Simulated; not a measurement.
hcp Cd, treated with HSE06 (PAW).

Numerical settings: plane-wave cutoff 500 eV, 2×2×3 k mesh (along the axes of the cell as run), Fermi–Dirac smearing 0.1 eV, cell of 64 sites, scalar-relativistic PAW data made under PBE.

### Question
Give the computed vacancy formation energy and vacancy formation energy before relaxation.

### Answer

- vacancy formation energy: 0.46 eV
- vacancy formation energy before relaxation: 0.56 eV

Note: the k mesh is coarse; hybrids on metals are sensitive to the k mesh and can open a false gap; energies are extrapolated to zero smearing, and mesh and cell size move such values by some hundredths of an eV or more.

The program is a code for electronic structure.
